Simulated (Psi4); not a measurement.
# CH (SMILES [CH]): levels of theory compared

We compute a comparison of 6 runs (UHF/def2-SVP, UPBE0/def2-SVP, UCAM-B3LYP/def2-TZVP, USCAN0/d-aug-cc-pVDZ, UBCCD/6-311++G(3df,3pd), UCCSD(T)/def2-SVP) of CH. 

The calculation is run with Psi4 1.11.

4 further runs of the same task are left out: 1 that didn't finish, 3 set aside as unsound or not needed.

## 1. Starting point

The species is CH (2 atoms), meant as a doublet with charge 0. As SMILES, `[CH]`. The coordinates come from a GFN2-xTB relaxation.

Bond lengths: C1–H2 1.114 Å.

## 2. Energy and gradient at UHF/def2-SVP (run 1)

The input, input.in:

```
memory 1.6 GB

molecule system {
  0 2
  C      0.000000     0.000000     0.000000
  H      0.000000     0.000000     1.114340
  units angstrom
  symmetry c1
}

set {
  reference uhf
  puream true
  e_convergence 1e-09
  d_convergence 1e-08
  scf_type pk
  maxiter 200
}

result, w = gradient("hf/def2-SVP", return_wfn=True)
oeprop(w, "WIBERG_LOWDIN_INDICES", "LOWDIN_CHARGES", "MAYER_INDICES")
```

Run with:

```
$ psi4 input.in input.out -n 1
```

input.out:

```text
[...]
  Running in c1 symmetry.
[...]
  Nuclear repulsion =    2.849276938833749
[...]
  Multiplicity = 2
[...]
  Nalpha       = 4
  Nbeta        = 3
[...]
    Number of basis functions: 19
[...]
   @UHF iter   1:   -38.22260035671775   -7.76210e-01   6.47088e-03 ADIIS/DIIS
[...]
   @UHF iter  11:   -38.23403239485046   -1.05160e-12   7.42650e-09 DIIS
[...]
   @S^2 Observed:                7.560280489E-01
[...]
    Orbital Energies [Eh]
    ---------------------
    Alpha Occupied:
       1A    -11.324869     2A     -0.869800     3A     -0.469614
       4A     -0.424366
    Alpha Virtual:
       5A      0.046185     6A      0.213652     7A      0.568111
       8A      0.643939     9A      0.645500    10A      0.726275
      11A      0.860307    12A      1.491098    13A      1.512896
      14A      1.929921    15A      1.930381    16A      2.110217
      17A      2.378161    18A      2.386124    19A      3.102991
    Beta Occupied:
[...]
  @UHF Final Energy:   -38.23403239485046
   => Energetics <=
    Nuclear Repulsion Energy =              2.8492769388337487
    One-Electron Energy =                 -56.5711901628640632
    Two-Electron Energy =                  15.4878808291798542
    Total Energy =                        -38.2340323948504590
  UHF NO Occupations:
  HONO-2 :    2  A 1.9996853
  HONO-1 :    3  A 1.9972973
[...]
 Multipole Moments:
 ------------------------------------------------------------------------------------
     Multipole            Electronic (a.u.)      Nuclear  (a.u.)        Total (a.u.)
 ------------------------------------------------------------------------------------
 L = 1.  Multiply by 2.5417464519 to convert [e a0] to [Debye]
 Dipole X            :         -0.0000000            0.0000000           -0.0000000
 Dipole Y            :          0.0000000            0.0000000            0.0000000
 Dipole Z            :         -0.2871032            0.9637212            0.6766181
 Magnitude           :                                                    0.6766181
[...]
  -Total Gradient:
     Atom            X                  Y                   Z
    ------   -----------------  -----------------  -----------------
       1        0.000000000000    -0.000000000000    -0.001634129171
       2       -0.000000000000     0.000000000000     0.001634129171
[...]
```

Run time: 2 s. Hardware: 1 thread of Intel Xeon Platinum 8259CL at 2.50GHz (Skylake/Cascade Lake), shared host; peak memory 0.2 GiB.

## 3. Energy and gradient at UPBE0/def2-SVP (run 2)

The input, input.inp:

```
memory 1600 mb

molecule m {
  0 2
  C      0.000000     0.000000     0.000000
  H      0.000000     0.000000     1.114340
  units angstrom
  symmetry c1
}

set basis def2-SVP
set reference uks
set puream true
set e_convergence 1e-09
set d_convergence 1e-08
set scf_type pk
set dft_radial_points 99
set dft_spherical_points 590
set maxiter 200

e, wfn = gradient('pbe0', return_wfn=True)
oeprop(wfn, 'MULLIKEN_CHARGES', 'LOWDIN_CHARGES', 'MAYER_INDICES', title='PBE0')
print_variables()
```

Run with:

```
$ psi4 -i input.inp -o input.out -n 1
```

input.out:

```text
[...]
  Running in c1 symmetry.
[...]
  Nuclear repulsion =    2.849276938833749
[...]
  Multiplicity = 2
[...]
  Nalpha       = 4
  Nbeta        = 3
[...]
    Number of basis functions: 19
[...]
   @UKS iter   1:   -38.37907416809345   -4.56115e-01   6.82996e-03 ADIIS/DIIS
[...]
   @UKS iter   9:   -38.39146438043648   -6.41620e-12   3.59527e-09 DIIS
[...]
   @S^2 Observed:                7.525103398E-01
[...]
    Orbital Energies [Eh]
    ---------------------
    Alpha Occupied:
       1A    -10.333711     2A     -0.662349     3A     -0.328071
       4A     -0.269735
    Alpha Virtual:
       5A     -0.135630     6A      0.101330     7A      0.416890
       8A      0.474488     9A      0.482707    10A      0.502887
      11A      0.640590    12A      1.250553    13A      1.256615
      14A      1.647829    15A      1.658938    16A      1.824240
      17A      2.085871    18A      2.092419    19A      2.775757
    Beta Occupied:
[...]
  @UKS Final Energy:   -38.39146438043648
   => Energetics <=
    Nuclear Repulsion Energy =              2.8492769388337487
    One-Electron Energy =                 -56.6248529566961807
    Two-Electron Energy =                  19.6038587487500067
    DFT Exchange-Correlation Energy =      -4.2197471113240521
    Empirical Dispersion Energy =           0.0000000000000000
    VV10 Nonlocal Energy =                  0.0000000000000000
    Total Energy =                        -38.3914643804364815
[...]
 Multipole Moments:
 ------------------------------------------------------------------------------------
     Multipole            Electronic (a.u.)      Nuclear  (a.u.)        Total (a.u.)
 ------------------------------------------------------------------------------------
 L = 1.  Multiply by 2.5417464519 to convert [e a0] to [Debye]
 Dipole X            :         -0.0000000            0.0000000           -0.0000000
 Dipole Y            :         -0.0000000            0.0000000           -0.0000000
 Dipole Z            :         -0.3424736            0.9637212            0.6212476
 Magnitude           :                                                    0.6212476
[...]
  -Total Gradient:
     Atom            X                  Y                   Z
    ------   -----------------  -----------------  -----------------
       1        0.000000000000    -0.000000000000     0.011622945470
       2        0.000000000000    -0.000000000000    -0.011622947855
[...]
  Mulliken Charges: (a.u.)
   Center  Symbol    Alpha    Beta     Spin     Total
       1     C     3.54862  2.51412  1.03450 -0.06274
       2     H     0.45138  0.48588 -0.03450  0.06274
   Total alpha =  4.00000, Total beta =  3.00000, Total charge = -0.00000
  Lowdin Charges: (a.u.)
   Center  Symbol    Alpha    Beta     Spin     Total
       1     C     3.49137  2.49249  0.99888  0.01613
       2     H     0.50863  0.50751  0.00112 -0.01613
  Total alpha =  4.00000, Total beta =  3.00000, Total charge =  0.00000
[...]
```

Run time: 5.7 s. Hardware: 1 thread of Intel Xeon Platinum 8259CL at 2.50GHz (Skylake/Cascade Lake), shared host; peak memory 0.27 GiB.

Runs 3 to 5 aren't shown in full; the table further down has their settings and results.

## 4. The energy at UCCSD(T)/def2-SVP (run 6)

The input, job.py:

```python
import psi4

psi4.set_memory('1600 MB')
psi4.set_num_threads(1)
psi4.set_output_file('psi4.out', False)

molecule = psi4.geometry("""
0 2
C      0.000000     0.000000     0.000000
H      0.000000     0.000000     1.114340
symmetry c1
""")

psi4.set_options({
    'basis': 'def2-SVP',
    'reference': 'uhf',
    'puream': True,
    'e_convergence': 1e-09,
    'd_convergence': 1e-08,
    'scf_type': 'pk',
    'num_frozen_docc': 1,
    'maxiter': 200,
})

result = psi4.energy('ccsd(t)')
print('E =', round(result, 9))
```

Run with:

```
$ python job.py
```

psi4.out:

```text
[...]
  Running in c1 symmetry.
[...]
  Nuclear repulsion =    2.849276938833749
[...]
  Multiplicity = 2
[...]
  Nalpha       = 4
  Nbeta        = 3
[...]
    Number of basis functions: 19
[...]
   @UHF iter   1:   -38.22260035671775   -7.76210e-01   6.47088e-03 ADIIS/DIIS
[...]
   @UHF iter  11:   -38.23403239485046   -1.05160e-12   7.42650e-09 DIIS
[...]
   @S^2 Observed:                7.560280489E-01
[...]
    Orbital Energies [Eh]
    ---------------------
    Alpha Occupied:
       1A    -11.324869     2A     -0.869800     3A     -0.469614
       4A     -0.424366
    Alpha Virtual:
       5A      0.046185     6A      0.213652     7A      0.568111
       8A      0.643939     9A      0.645500    10A      0.726275
      11A      0.860307    12A      1.491098    13A      1.512896
      14A      1.929921    15A      1.930381    16A      2.110217
      17A      2.378161    18A      2.386124    19A      3.102991
    Beta Occupied:
[...]
  @UHF Final Energy:   -38.23403239485046
   => Energetics <=
    Nuclear Repulsion Energy =              2.8492769388337487
    One-Electron Energy =                 -56.5711901628640632
    Two-Electron Energy =                  15.4878808291798542
    Total Energy =                        -38.2340323948504590
  UHF NO Occupations:
  HONO-2 :    2  A 1.9996853
  HONO-1 :    3  A 1.9972973
[...]
 Multipole Moments:
 ------------------------------------------------------------------------------------
     Multipole            Electronic (a.u.)      Nuclear  (a.u.)        Total (a.u.)
 ------------------------------------------------------------------------------------
 L = 1.  Multiply by 2.5417464519 to convert [e a0] to [Debye]
 Dipole X            :         -0.0000000            0.0000000           -0.0000000
 Dipole Y            :          0.0000000            0.0000000            0.0000000
 Dipole Z            :         -0.2871032            0.9637212            0.6766181
 Magnitude           :                                                    0.6766181
[...]
      * MP2 total energy                      =  -38.312485924645507
[...]
      * CCSD total energy                     =  -38.336804653535793
[...]
      * CCSD(T) total energy                     =  -38.338736707619006
```

On the terminal:

```text
E = -38.338736708
```

Wall time 5.4 s (1 thread of Intel Xeon Platinum 8259CL at 2.50GHz (Skylake/Cascade Lake), shared host); peak memory 0.19 GiB.

## 5. All runs side by side

```
run                                      level                 properties         integration grid  energy (Eh)  dipole moment (D)  HOMO energy (eV)  LUMO energy (eV)  wall time
  1                               UHF/def2-SVP    (wiberg, lowdin, mayer)                        –   -38.234032               1.72            -11.55              1.26        2 s
  2                             UPBE0/def2-SVP  (mulliken, lowdin, mayer)  99 radial × 590 angular   -38.391464               1.58             -7.34             -3.69      5.7 s
  3                       UCAM-B3LYP/def2-TZVP                          –  99 radial × 590 angular   -38.469947               1.56             -8.89             -2.49      6.9 s
  4       USCAN0/d-aug-cc-pVDZ (C-PCM ethanol)                          –  75 radial × 302 angular   -38.462359               1.88             -7.77             -3.45      7.2 s
  5  UBCCD/6-311++G(3df,3pd) (density fitting)                          –                        –   -38.406806                  –            -11.57              0.56       16 s
  6                          UCCSD(T)/def2-SVP                          –                        –   -38.338737                  –            -11.55              1.26      5.4 s
```

## 6. What came out

```
                                                         quantity         value
                                              run 6: total energy  -38.33874 Eh
run 6: HOMO energy (Hartree–Fock orbitals) (highest over α and β)     -11.55 eV
 run 6: LUMO energy (Hartree–Fock orbitals) (lowest over α and β)       1.26 eV
                run 6: correlation energy (1 core orbital frozen)    -104.7 mEh
                                            run 6: (T) correction     -1.93 mEh
                         run 6: ⟨S²⟩ of the reference determinant         0.756
                                             run 6: T1 diagnostic         0.014
```

What this shows: Over runs 1, 2, 3, 4 the dipole moment (its size) runs from 1.56 D (UCAM-B3LYP/def2-TZVP) to 1.88 D (USCAN0/d-aug-cc-pVDZ). The two ends differ in method and basis and solvent. Totals of different functionals can't be ranked against each other. All runs together took 43 s, the longest 16 s.
